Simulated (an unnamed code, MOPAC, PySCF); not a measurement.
Dimer: NH3 (SMILES N) (first 4 atoms) with NH3 (SMILES N); geometry from B3LYP-D3(BJ)/def2-TZVP.
(charge 0, multiplicity 1):
| atom | x (Å) | y (Å) | z (Å) |
|---|---|---|---|
| N | -0.2029 | -0.0362 | 0.2507 |
| H | 0.0198 | 0.1317 | 1.2308 |
| H | 0.6132 | -0.4550 | -0.1813 |
| H | -0.3397 | 0.8660 | -0.1911 |
| N | -0.0804 | 0.0749 | 3.4659 |
| H | -0.9030 | -0.5153 | 3.4090 |
| H | 0.6192 | -0.4267 | 4.0009 |
| H | -0.3335 | 0.9020 | 3.9942 |

Monomers are frozen at their geometry in the pair; levels with a basis set take the counterpoise correction. Rows marked so take none.

Rows in 3-21G, 6-31G* carry no dispersion term and start afresh at each structure (6-31G* with six Cartesian d functions). The state reached by AM1 isn't checked.

Codes used: unnamed code (Gaussian basis) for Hartree–Fock, density functionals and correlated methods; MOPAC for AM1 (differences of heats of formation); PySCF for 3-21G rows, 6-31G* rows, the dispersion terms. Values without a source in brackets are computed.

Question: One of these levels gives -19.2 meV for the interaction energy. Name it.
A. AM1
B. BLYP-D3(BJ)/def2-TZVPPD
C. B3LYP/6-31G* (no counterpoise)
D. B3LYP/3-21G (no counterpoise)

Answer: A, AM1. The others give -130.7 (BLYP-D3(BJ)/def2-TZVPPD), -343.7 (B3LYP/3-21G (no counterpoise)), -190.0 (B3LYP/6-31G* (no counterpoise))

The unnamed code is a program for electronic structure.
